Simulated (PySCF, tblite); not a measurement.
# BH₃NS+: diradical character, part 3 of 4

tblite 0.8.0 and PySCF 2.14.0. Atoms count from 0.

## 11. Diradical character: LDA/def2-TZVP in dimethylsulfoxide, other SCF options, geometry of multiplicity 3

Job settings and geometry (Å):

```
{"job": {"kind": "bs", "xc": "LDA", "basis": "def2-TZVP", "rks": true, "grid": 1, "scf": {"damp": 0.5, "max_cycle": 60}, "solvent": "dimethylsulfoxide"}, "charge": 1, "high_spin_multiplicity": 3}
N     -0.279269     0.014032     0.213766
S     -1.608742    -0.650365     0.735930
B      1.045983     0.047070    -0.233842
H     -2.354209     0.497960     0.853009
H      1.554942     1.105762    -0.525851
H      1.647640    -1.010378    -0.313158
```

Method: LDA/def2-TZVP high-spin, broken-symmetry and restricted single points, IEF-PCM dimethylsulfoxide.

Log:

```text
high-spin state, multiplicity 3
damping 0.50 in the first 6 cycles
final grid: 24032 points
cycle   1  E = -477.1958312700  dE =  4.439e-01  |g| = 2.634e-01  |ddm| = 1.428e+00
cycle   2  E = -477.2234760903  dE = -2.764e-02  |g| = 1.334e-01  |ddm| = 3.276e-01
cycle   3  E = -477.2309835718  dE = -7.507e-03  |g| = 8.462e-02  |ddm| = 1.837e-01
cycle   4  E = -477.2327380982  dE = -1.755e-03  |g| = 6.883e-02  |ddm| = 1.058e-01
cycle   5  E = -477.2329193537  dE = -1.813e-04  |g| = 6.836e-02  |ddm| = 8.535e-02
cycle   6  E = -477.2134427853  dE =  1.948e-02  |g| = 2.129e-01  |ddm| = 1.557e-01
cycle   7  E = -477.0395130727  dE =  1.739e-01  |g| = 6.646e-01  |ddm| = 4.565e-01
cycle   8  E = -477.2344173867  dE = -1.949e-01  |g| = 3.438e-02  |ddm| = 3.252e-01
cycle   9  E = -477.2348611105  dE = -4.437e-04  |g| = 2.164e-02  |ddm| = 4.515e-02
cycle  10  E = -477.2351651121  dE = -3.040e-04  |g| = 2.057e-03  |ddm| = 1.822e-02
cycle  11  E = -477.2351674989  dE = -2.387e-06  |g| = 3.383e-04  |ddm| = 1.524e-03
cycle  12  E = -477.2351675598  dE = -6.093e-08  |g| = 1.019e-04  |ddm| = 3.573e-04
cycle  13  E = -477.2351675672  dE = -7.349e-09  |g| = 3.515e-05  |ddm| = 1.302e-04
converged SCF energy = -477.2351675672

broken-symmetry state, M_S = 0, start: spins of the second site flipped
damping 0.50 in the first 6 cycles
final grid: 24032 points
cycle   1  E = -477.2288568792  dE = -1.634e-03  |g| = 1.848e-02  |ddm| = 6.186e-02
cycle   2  E = -477.2288760032  dE = -1.912e-05  |g| = 1.949e-02  |ddm| = 2.061e-02
cycle   3  E = -477.2288433945  dE =  3.261e-05  |g| = 2.160e-02  |ddm| = 2.170e-02
cycle   4  E = -477.2287856403  dE =  5.775e-05  |g| = 2.440e-02  |ddm| = 2.404e-02
cycle   5  E = -477.2287056284  dE =  8.001e-05  |g| = 2.786e-02  |ddm| = 2.732e-02
cycle   6  E = -477.2252097615  dE =  3.496e-03  |g| = 9.052e-02  |ddm| = 6.204e-02
cycle   7  E = -477.1882699718  dE =  3.694e-02  |g| = 3.000e-01  |ddm| = 1.997e-01
cycle   8  E = -477.2290460945  dE = -4.078e-02  |g| = 5.846e-03  |ddm| = 1.499e-01
cycle   9  E = -477.2290545447  dE = -8.450e-06  |g| = 4.217e-03  |ddm| = 7.943e-03
cycle  10  E = -477.2290665820  dE = -1.204e-05  |g| = 4.197e-04  |ddm| = 3.727e-03
cycle  11  E = -477.2290666770  dE = -9.495e-08  |g| = 8.585e-05  |ddm| = 3.173e-04
cycle  12  E = -477.2290666811  dE = -4.105e-09  |g| = 2.011e-05  |ddm| = 8.010e-05
converged SCF energy = -477.2290666811

<S^2> high spin = 2.0032, broken symmetry = 1.0038
E(HS) - E(BS) = -1338.99 cm-1
J_noodleman = 1338.99 cm-1
J_unprojected = 669.49 cm-1
J_yamaguchi = 1339.76 cm-1

restricted closed-shell singlet
damping 0.50 in the first 6 cycles
final grid: 24032 points
cycle   1  E = -476.9444069972  dE =  2.319e-01  |g| = 9.836e-01  |ddm| = 1.641e+00
cycle   2  E = -476.8245792325  dE =  1.198e-01  |g| = 1.241e+00  |ddm| = 1.796e+00
cycle   3  E = -476.7198011204  dE =  1.048e-01  |g| = 1.358e+00  |ddm| = 1.856e+00
cycle   4  E = -476.6096466256  dE =  1.102e-01  |g| = 1.605e+00  |ddm| = 1.923e+00
cycle   5  E = -476.5613243609  dE =  4.832e-02  |g| = 1.553e+00  |ddm| = 1.969e+00
cycle   6  E = -474.3407068145  dE =  2.221e+00  |g| = 3.698e+00  |ddm| = 2.734e+00
cycle   7  E = -466.0380226578  dE =  8.303e+00  |g| = 4.483e+00  |ddm| = 4.605e+00
cycle   8  E = -474.8282375972  dE = -8.790e+00  |g| = 2.467e+00  |ddm| = 4.510e+00
cycle   9  E = -476.0283969680  dE = -1.200e+00  |g| = 1.739e+00  |ddm| = 2.705e+00
cycle  10  E = -476.9729227062  dE = -9.445e-01  |g| = 8.681e-01  |ddm| = 2.060e+00
cycle  11  E = -477.1289313951  dE = -1.560e-01  |g| = 5.131e-01  |ddm| = 1.819e+00
cycle  12  E = -477.1717442149  dE = -4.281e-02  |g| = 3.173e-01  |ddm| = 1.621e+00
cycle  13  E = -477.1589043176  dE =  1.284e-02  |g| = 3.053e-01  |ddm| = 1.599e+00
cycle  14  E = -477.1824669415  dE = -2.356e-02  |g| = 2.408e-01  |ddm| = 1.595e+00
cycle  15  E = -477.1611761361  dE =  2.129e-02  |g| = 3.234e-01  |ddm| = 1.601e+00
cycle  16  E = -477.1569350627  dE =  4.241e-03  |g| = 3.437e-01  |ddm| = 2.983e-02
cycle  17  E = -477.1600203901  dE = -3.085e-03  |g| = 3.271e-01  |ddm| = 1.873e-02
cycle  18  E = -477.1422952435  dE =  1.773e-02  |g| = 4.566e-01  |ddm| = 1.604e+00
cycle  19  E = -477.1506197249  dE = -8.324e-03  |g| = 4.219e-01  |ddm| = 4.079e-02
cycle  20  E = -477.1550521748  dE = -4.432e-03  |g| = 3.362e-01  |ddm| = 1.602e+00
cycle  21  E = -477.1565374958  dE = -1.485e-03  |g| = 3.285e-01  |ddm| = 1.937e-02
cycle  22  E = -477.1594248743  dE = -2.887e-03  |g| = 3.178e-01  |ddm| = 4.830e-02
cycle  23  E = -477.1163323308  dE =  4.309e-02  |g| = 5.479e-01  |ddm| = 1.607e+00
cycle  24  E = -477.1050883216  dE =  1.124e-02  |g| = 5.856e-01  |ddm| = 3.267e-02
cycle  25  E = -477.1220439831  dE = -1.696e-02  |g| = 5.324e-01  |ddm| = 4.475e-02
cycle  26  E = -477.1646152946  dE = -4.257e-02  |g| = 2.735e-01  |ddm| = 1.606e+00
cycle  27  E = -477.1580932936  dE =  6.522e-03  |g| = 3.854e-01  |ddm| = 1.602e+00
cycle  28  E = -477.1672605892  dE = -9.167e-03  |g| = 3.398e-01  |ddm| = 5.793e-02
cycle  29  E = -477.1433339679  dE =  2.393e-02  |g| = 3.988e-01  |ddm| = 1.603e+00
cycle  30  E = -477.1428432938  dE =  4.907e-04  |g| = 4.046e-01  |ddm| = 3.447e-02
cycle  31  E = -477.1423246798  dE =  5.186e-04  |g| = 4.038e-01  |ddm| = 2.592e-02
cycle  32  E = -477.1496326067  dE = -7.308e-03  |g| = 3.689e-01  |ddm| = 4.641e-02
cycle  33  E = -477.1772582478  dE = -2.763e-02  |g| = 2.892e-01  |ddm| = 1.555e+00
cycle  34  E = -477.1777016530  dE = -4.434e-04  |g| = 2.349e-01  |ddm| = 1.599e+00
cycle  35  E = -477.1863878302  dE = -8.686e-03  |g| = 2.461e-01  |ddm| = 1.592e+00
cycle  36  E = -477.1420270865  dE =  4.436e-02  |g| = 4.557e-01  |ddm| = 4.636e-01
cycle  37  E = -477.1359659435  dE =  6.061e-03  |g| = 4.798e-01  |ddm| = 2.014e-02
cycle  38  E = -477.1724064566  dE = -3.644e-02  |g| = 3.164e-01  |ddm| = 1.434e-01
cycle  39  E = -477.1459226690  dE =  2.648e-02  |g| = 3.851e-01  |ddm| = 1.600e+00
cycle  40  E = -477.1537921914  dE = -7.870e-03  |g| = 3.410e-01  |ddm| = 5.772e-02
cycle  41  E = -477.1505116496  dE =  3.281e-03  |g| = 3.669e-01  |ddm| = 2.880e-02
cycle  42  E = -477.1675612487  dE = -1.705e-02  |g| = 2.824e-01  |ddm| = 1.086e-01
cycle  43  E = -477.1554098862  dE =  1.215e-02  |g| = 3.379e-01  |ddm| = 2.070e-01
cycle  44  E = -477.1701361590  dE = -1.473e-02  |g| = 3.262e-01  |ddm| = 1.596e+00
cycle  45  E = -477.1572844686  dE =  1.285e-02  |g| = 3.931e-01  |ddm| = 8.515e-02
cycle  46  E = -477.1322454827  dE =  2.504e-02  |g| = 4.982e-01  |ddm| = 7.780e-02
cycle  47  E = -477.1729966666  dE = -4.075e-02  |g| = 3.115e-01  |ddm| = 1.561e-01
cycle  48  E = -477.1594662129  dE =  1.353e-02  |g| = 3.145e-01  |ddm| = 1.598e+00
cycle  49  E = -477.1544748196  dE =  4.991e-03  |g| = 3.442e-01  |ddm| = 3.613e-02
cycle  50  E = -477.1501158738  dE =  4.359e-03  |g| = 3.638e-01  |ddm| = 2.067e-02
cycle  51  E = -477.1498773999  dE =  2.385e-04  |g| = 3.660e-01  |ddm| = 1.762e-02
cycle  52  E = -477.1560381141  dE = -6.161e-03  |g| = 3.333e-01  |ddm| = 3.326e-02
cycle  53  E = -477.1620196422  dE = -5.982e-03  |g| = 3.094e-01  |ddm| = 7.015e-02
cycle  54  E = -477.1585928329  dE =  3.427e-03  |g| = 3.863e-01  |ddm| = 1.596e+00
cycle  55  E = -477.1113934186  dE =  4.720e-02  |g| = 5.688e-01  |ddm| = 1.481e-01
cycle  56  E = -477.1451952237  dE = -3.380e-02  |g| = 4.466e-01  |ddm| = 1.110e-01
cycle  57  E = -477.1703192658  dE = -2.512e-02  |g| = 3.254e-01  |ddm| = 9.925e-02
cycle  58  E = -477.1610987948  dE =  9.220e-03  |g| = 3.114e-01  |ddm| = 1.592e+00
cycle  59  E = -477.1642836324  dE = -3.185e-03  |g| = 2.901e-01  |ddm| = 1.698e-01
cycle  60  E = -477.1411924684  dE =  2.309e-02  |g| = 3.927e-01  |ddm| = 1.172e-01
SCF not converged, last energy = -477.1411924684
```

Wall time 7.1 s (1 thread of Arm Neoverse V1, shared host); peak memory 0.44 GiB.

The closed-shell SCF did not converge, so its energy is left aside; the high-spin and broken-symmetry states did.

In short:

```tsv
quantity	value
J (Yamaguchi)	1340 cm⁻¹
low less high spin, projected	7.7 kcal/mol
```

## 12. Diradical character: CASSCF and SC-NEVPT2/def2-TZVP (2,2), geometry of multiplicity 1

Job settings and geometry (Å):

```
{"job": {"kind": "cas", "basis": "def2-TZVP", "active": "magnetic"}, "charge": 1, "high_spin_multiplicity": 3}
N     -0.240514    -0.042416     0.326983
S     -1.638859    -0.161961     0.917691
B      1.066108     0.027020    -0.003410
H     -2.419270     0.058577    -0.198358
H      1.612952     1.110303     0.052867
H      1.625928    -0.987441    -0.365920
```

With the program's defaults for keys left out, this is: CASSCF and SC-NEVPT2/def2-TZVP spin states, gas phase.

Log:

```text
start orbitals: natural orbitals of the high-spin HF determinant (converged)
active space: 2 electrons in 2 orbitals, 14 closed; orbitals optimised for multiplicities 3 1
macro   0  E = -478.0728928527  dE =  0.000e+00  |g| = 2.987e-01
macro   1  E = -478.0787282955  dE = -5.835e-03  |g| = 2.312e-01
macro   2  E = -478.0821354869  dE = -3.407e-03  |g| = 2.828e-02
macro   3  E = -478.0822880837  dE = -1.526e-04  |g| = 9.513e-03
macro   4  E = -478.0823165973  dE = -2.851e-05  |g| = 4.393e-03
macro   5  E = -478.0823217524  dE = -5.155e-06  |g| = 2.118e-03
macro   6  E = -478.0823230205  dE = -1.268e-06  |g| = 8.420e-04
macro   7  E = -478.0823231545  dE = -1.340e-07  |g| = 3.144e-04
macro   8  E = -478.0823231777  dE = -2.315e-08  |g| = 1.078e-04
CASSCF converged, mean energy = -478.0823231777
2S+1 = 3  root 0  E(CAS) = -478.05205626  E(NEVPT2) = -478.48326688  occupations 1.000 1.000
2S+1 = 1  root 0  E(CAS) = -478.11259009  E(NEVPT2) = -478.56597675  occupations 1.989 0.011
2S+1 = 1  root 1  E(CAS) = -478.01399678  E(NEVPT2) = -478.45074654  occupations 1.000 1.000
2S+1 = 1  root 2  E(CAS) = -477.85129522  E(NEVPT2) = -478.29490661  occupations 1.989 0.011
D(spin-spin) = 0.7801 cm-1, E/D = 0.034
D(spin-orbit) = -0.1211 cm-1, D(total) = 0.6703 cm-1, E/D = 0.045
```

Run time: 3.3 s. Hardware: 1 thread of Arm Neoverse V1, shared host; peak memory 0.44 GiB.

In short:

```tsv
quantity	value
low less high spin (NEVPT2)	-51.9 kcal/mol
diradical index y0	0.01
zero-field D	0.670 cm⁻¹
```

## 13. Diradical character: CASSCF and SC-NEVPT2/def2-TZVP (6,6), geometry of multiplicity 1

Job settings and geometry (Å):

```
{"job": {"kind": "cas", "basis": "def2-TZVP", "active": "natural", "max": 6, "thr": 0.006, "orbitals": "high"}, "charge": 1, "high_spin_multiplicity": 3}
N     -0.240514    -0.042416     0.326983
S     -1.638859    -0.161961     0.917691
B      1.066108     0.027020    -0.003410
H     -2.419270     0.058577    -0.198358
H      1.612952     1.110303     0.052867
H      1.625928    -0.987441    -0.365920
```

With the program's defaults for keys left out, this is: CASSCF and SC-NEVPT2/def2-TZVP spin states, gas phase.

Log:

```text
start orbitals: natural orbitals of the high-spin HF determinant (converged)
active space: 6 electrons in 6 orbitals, 12 closed; orbitals optimised for multiplicities 3
macro   0  E = -478.0953037014  dE =  0.000e+00  |g| = 6.554e-02
macro   1  E = -478.0971473388  dE = -1.844e-03  |g| = 2.702e-02
macro   2  E = -478.0982892260  dE = -1.142e-03  |g| = 2.402e-02
macro   3  E = -478.0986268198  dE = -3.376e-04  |g| = 2.029e-02
macro   4  E = -478.0989605923  dE = -3.338e-04  |g| = 1.050e-02
macro   5  E = -478.0990343204  dE = -7.373e-05  |g| = 7.187e-03
macro   6  E = -478.0991134155  dE = -7.910e-05  |g| = 5.367e-03
macro   7  E = -478.0991285265  dE = -1.511e-05  |g| = 3.828e-03
macro   8  E = -478.0991378339  dE = -9.307e-06  |g| = 1.514e-03
macro   9  E = -478.0991393620  dE = -1.528e-06  |g| = 8.593e-04
macro  10  E = -478.0991401146  dE = -7.526e-07  |g| = 5.652e-04
macro  11  E = -478.0991403810  dE = -2.664e-07  |g| = 4.259e-04
macro  12  E = -478.0991405320  dE = -1.510e-07  |g| = 2.866e-04
macro  13  E = -478.0991405948  dE = -6.273e-08  |g| = 2.023e-04
CASSCF converged, mean energy = -478.0991405948
2S+1 = 3  root 0  E(CAS) = -478.09914059  E(NEVPT2) = -478.47749839  occupations 1.971 1.969 1.009 1.007 0.024 0.019
2S+1 = 3  root 1  E(CAS) = -478.00655771  E(NEVPT2) = -478.40445170  occupations 1.993 1.985 1.001 0.995 0.021 0.006
2S+1 = 1  root 0  E(CAS) = -478.15875562  E(NEVPT2) = -478.55289931  occupations 1.991 1.969 1.909 0.100 0.028 0.004
2S+1 = 1  root 1  E(CAS) = -478.06230496  E(NEVPT2) = -478.44891780  occupations 1.967 1.966 1.019 1.017 0.017 0.015
2S+1 = 1  root 2  E(CAS) = -477.92242645  E(NEVPT2) = -478.31113430  occupations 1.979 1.962 1.909 0.119 0.022 0.009
D(spin-spin) = 0.7504 cm-1, E/D = 0.023
D(spin-orbit) = -0.1554 cm-1, D(total) = 0.7318 cm-1, E/D = 0.079
```

It took 2.8 s on 1 thread of Arm Neoverse V1, shared host; peak memory 0.44 GiB.

J and the spin gap of this run are not to be taken as properties: the orbitals were optimised for multiplicity 3 alone, so the other state lies too high.

## 14. Diradical character: HF/def2-TZVP, geometry of multiplicity 1

Job settings and geometry (Å):

```
{"job": {"kind": "bs", "xc": "HF", "basis": "def2-TZVP", "rks": true, "grid": 1}, "charge": 1, "high_spin_multiplicity": 3}
N     -0.240514    -0.042416     0.326983
S     -1.638859    -0.161961     0.917691
B      1.066108     0.027020    -0.003410
H     -2.419270     0.058577    -0.198358
H      1.612952     1.110303     0.052867
H      1.625928    -0.987441    -0.365920
```

Method: HF/def2-TZVP high-spin, broken-symmetry and restricted single points, gas phase.

Log:

```text
high-spin state, multiplicity 3
final grid: 50064 points
cycle   1  E = -477.9422348872  dE =  8.713e-01  |g| = 3.707e-01  |ddm| = 1.422e+00
cycle   2  E = -478.0444186780  dE = -1.022e-01  |g| = 1.745e-01  |ddm| = 5.328e-01
cycle   3  E = -478.0633686613  dE = -1.895e-02  |g| = 8.153e-02  |ddm| = 1.400e-01
cycle   4  E = -478.0704861933  dE = -7.118e-03  |g| = 3.740e-02  |ddm| = 9.428e-02
cycle   5  E = -478.0732743390  dE = -2.788e-03  |g| = 2.033e-02  |ddm| = 5.679e-02
cycle   6  E = -478.0742282098  dE = -9.539e-04  |g| = 8.414e-03  |ddm| = 4.099e-02
cycle   7  E = -478.0744528959  dE = -2.247e-04  |g| = 4.201e-03  |ddm| = 2.089e-02
cycle   8  E = -478.0745202399  dE = -6.734e-05  |g| = 2.180e-03  |ddm| = 1.160e-02
cycle   9  E = -478.0745408392  dE = -2.060e-05  |g| = 1.185e-03  |ddm| = 6.242e-03
cycle  10  E = -478.0745482326  dE = -7.393e-06  |g| = 6.190e-04  |ddm| = 4.381e-03
cycle  11  E = -478.0745501615  dE = -1.929e-06  |g| = 2.936e-04  |ddm| = 2.534e-03
cycle  12  E = -478.0745505448  dE = -3.834e-07  |g| = 1.197e-04  |ddm| = 1.172e-03
cycle  13  E = -478.0745506004  dE = -5.553e-08  |g| = 6.108e-05  |ddm| = 3.935e-04
cycle  14  E = -478.0745506141  dE = -1.378e-08  |g| = 2.977e-05  |ddm| = 1.844e-04
cycle  15  E = -478.0745506175  dE = -3.373e-09  |g| = 1.408e-05  |ddm| = 9.780e-05
converged SCF energy = -478.0745506175

broken-symmetry state, M_S = 0, start: spins of the second site flipped
final grid: 24032 points
cycle   1  E = -478.0519172978  dE = -1.418e-02  |g| = 4.841e-02  |ddm| = 1.061e-01
cycle   2  E = -478.0542853098  dE = -2.368e-03  |g| = 2.249e-02  |ddm| = 4.712e-02
cycle   3  E = -478.0552497860  dE = -9.645e-04  |g| = 9.732e-03  |ddm| = 4.025e-02
cycle   4  E = -478.0555261427  dE = -2.764e-04  |g| = 5.785e-03  |ddm| = 2.074e-02
cycle   5  E = -478.0556700410  dE = -1.439e-04  |g| = 3.947e-03  |ddm| = 1.611e-02
cycle   6  E = -478.0557524933  dE = -8.245e-05  |g| = 2.195e-03  |ddm| = 1.511e-02
cycle   7  E = -478.0557787561  dE = -2.626e-05  |g| = 1.648e-03  |ddm| = 7.674e-03
cycle   8  E = -478.0557954946  dE = -1.674e-05  |g| = 1.466e-03  |ddm| = 5.665e-03
cycle   9  E = -478.0557982138  dE = -2.719e-06  |g| = 1.510e-03  |ddm| = 8.217e-04
cycle  10  E = -478.0557813188  dE =  1.690e-05  |g| = 9.848e-04  |ddm| = 7.081e-03
cycle  11  E = -478.0557776712  dE =  3.648e-06  |g| = 5.128e-04  |ddm| = 5.670e-03
cycle  12  E = -478.0557781847  dE = -5.136e-07  |g| = 2.328e-04  |ddm| = 2.691e-03
cycle  13  E = -478.0557783694  dE = -1.847e-07  |g| = 8.649e-05  |ddm| = 1.016e-03
cycle  14  E = -478.0557783898  dE = -2.038e-08  |g| = 4.203e-05  |ddm| = 2.638e-04
cycle  15  E = -478.0557783946  dE = -4.802e-09  |g| = 2.005e-05  |ddm| = 1.257e-04
converged SCF energy = -478.0557783946

<S^2> high spin = 2.0558, broken symmetry = 1.0386
E(HS) - E(BS) = -4120.03 cm-1
J_noodleman = 4120.03 cm-1
J_unprojected = 2060.01 cm-1
J_yamaguchi = 4050.30 cm-1

restricted closed-shell singlet
final grid: 24032 points
cycle   1  E = -478.1015899968  dE = -1.347e-02  |g| = 2.359e-01  |ddm| = 3.642e-01
cycle   2  E = -478.1057998763  dE = -4.210e-03  |g| = 1.973e-01  |ddm| = 2.296e-01
cycle   3  E = -478.1140284152  dE = -8.229e-03  |g| = 9.860e-03  |ddm| = 1.091e-01
cycle   4  E = -478.1141055084  dE = -7.709e-05  |g| = 2.656e-03  |ddm| = 1.683e-02
cycle   5  E = -478.1141107691  dE = -5.261e-06  |g| = 9.622e-04  |ddm| = 3.162e-03
cycle   6  E = -478.1141115543  dE = -7.852e-07  |g| = 2.941e-04  |ddm| = 1.398e-03
cycle   7  E = -478.1141116175  dE = -6.318e-08  |g| = 6.613e-05  |ddm| = 4.601e-04
cycle   8  E = -478.1141116216  dE = -4.160e-09  |g| = 1.897e-05  |ddm| = 1.343e-04
converged SCF energy = -478.1141116216
```

Wall time 2.1 s (1 thread of Arm Neoverse V1, shared host); peak memory 0.44 GiB.

J and the spin gap of this run are not to be taken as properties: a closed-shell solution lies below the broken-symmetry one.

In short:

```tsv
quantity	value
closed shell less high spin	-24.8 kcal/mol
```

## 15. Diradical character: M06-2X/def2-TZVP, geometry of multiplicity 1

Job settings and geometry (Å):

```
{"job": {"kind": "bs", "xc": "M06-2X", "basis": "def2-TZVP", "rks": true, "grid": 2}, "charge": 1, "high_spin_multiplicity": 3}
N     -0.240514    -0.042416     0.326983
S     -1.638859    -0.161961     0.917691
B      1.066108     0.027020    -0.003410
H     -2.419270     0.058577    -0.198358
H      1.612952     1.110303     0.052867
H      1.625928    -0.987441    -0.365920
```

With the program's defaults for keys left out, this is: M06-2X/def2-TZVP high-spin, broken-symmetry and restricted single points, gas phase.

Log:

```text
high-spin state, multiplicity 3
final grid: 50064 points
cycle   1  E = -479.1446071661  dE = -2.129e-02  |g| = 5.145e-02  |ddm| = 2.316e-01
cycle   2  E = -479.1468178912  dE = -2.211e-03  |g| = 3.462e-02  |ddm| = 7.046e-02
cycle   3  E = -479.1475994280  dE = -7.815e-04  |g| = 2.366e-02  |ddm| = 3.308e-02
cycle   4  E = -479.1481037794  dE = -5.044e-04  |g| = 7.011e-03  |ddm| = 2.614e-02
cycle   5  E = -479.1482352429  dE = -1.315e-04  |g| = 3.508e-03  |ddm| = 1.687e-02
cycle   6  E = -479.1482697900  dE = -3.455e-05  |g| = 1.495e-03  |ddm| = 8.944e-03
cycle   7  E = -479.1482778091  dE = -8.019e-06  |g| = 5.846e-04  |ddm| = 4.545e-03
cycle   8  E = -479.1482793510  dE = -1.542e-06  |g| = 1.725e-04  |ddm| = 2.496e-03
cycle   9  E = -479.1482794101  dE = -5.918e-08  |g| = 3.783e-05  |ddm| = 4.028e-04
cycle  10  E = -479.1482794145  dE = -4.397e-09  |g| = 1.732e-05  |ddm| = 1.018e-04
converged SCF energy = -479.1482794145

broken-symmetry state, M_S = 0, start: spins of the second site flipped
final grid: 50064 points
cycle   1  E = -479.1884695361  dE = -6.116e-02  |g| = 9.261e-02  |ddm| = 3.436e-01
cycle   2  E = -479.2085927510  dE = -2.012e-02  |g| = 9.384e-02  |ddm| = 2.045e-01
cycle   3  E = -479.2167018452  dE = -8.109e-03  |g| = 4.745e-02  |ddm| = 8.652e-02
cycle   4  E = -479.2274160927  dE = -1.071e-02  |g| = 2.051e-02  |ddm| = 1.787e-01
cycle   5  E = -479.2298272930  dE = -2.411e-03  |g| = 1.278e-02  |ddm| = 8.188e-02
cycle   6  E = -479.2307225502  dE = -8.953e-04  |g| = 5.045e-03  |ddm| = 6.431e-02
cycle   7  E = -479.2308253015  dE = -1.028e-04  |g| = 1.779e-03  |ddm| = 2.432e-02
cycle   8  E = -479.2308307298  dE = -5.428e-06  |g| = 7.349e-04  |ddm| = 4.878e-03
cycle   9  E = -479.2308311788  dE = -4.490e-07  |g| = 8.752e-05  |ddm| = 1.316e-03
cycle  10  E = -479.2308311941  dE = -1.530e-08  |g| = 2.373e-05  |ddm| = 2.237e-04
cycle  11  E = -479.2308311954  dE = -1.254e-09  |g| = 1.325e-05  |ddm| = 5.178e-05
converged SCF energy = -479.2308311954

<S^2> high spin = 2.0122, broken symmetry = 0.0000
E(HS) - E(BS) = 18118.02 cm-1
J_noodleman = -18118.02 cm-1
J_unprojected = -9059.01 cm-1
J_yamaguchi = -9004.06 cm-1

restricted closed-shell singlet
final grid: 50064 points
cycle   1  E = -479.2189602587  dE =  2.592e-03  |g| = 2.278e-01  |ddm| = 2.871e-01
cycle   2  E = -479.1972235456  dE =  2.174e-02  |g| = 3.946e-01  |ddm| = 3.291e-01
cycle   3  E = -479.2308086884  dE = -3.359e-02  |g| = 7.142e-03  |ddm| = 2.058e-01
cycle   4  E = -479.2308265407  dE = -1.785e-05  |g| = 3.182e-03  |ddm| = 9.095e-03
cycle   5  E = -479.2308303984  dE = -3.858e-06  |g| = 1.235e-03  |ddm| = 3.585e-03
cycle   6  E = -479.2308311541  dE = -7.557e-07  |g| = 2.625e-04  |ddm| = 1.510e-03
cycle   7  E = -479.2308311946  dE = -4.051e-08  |g| = 4.487e-05  |ddm| = 3.765e-04
cycle   8  E = -479.2308311956  dE = -1.024e-09  |g| = 1.186e-05  |ddm| = 7.699e-05
converged SCF energy = -479.2308311956
```

It took 21 s on 1 thread of Arm Neoverse V1, shared host; peak memory 0.44 GiB.

The broken-symmetry state collapsed to a closed shell, so its J has no meaning.

Key values:

```tsv
quantity	value
closed shell less high spin	-51.8 kcal/mol
```

(Continued in part 4 of 4.)
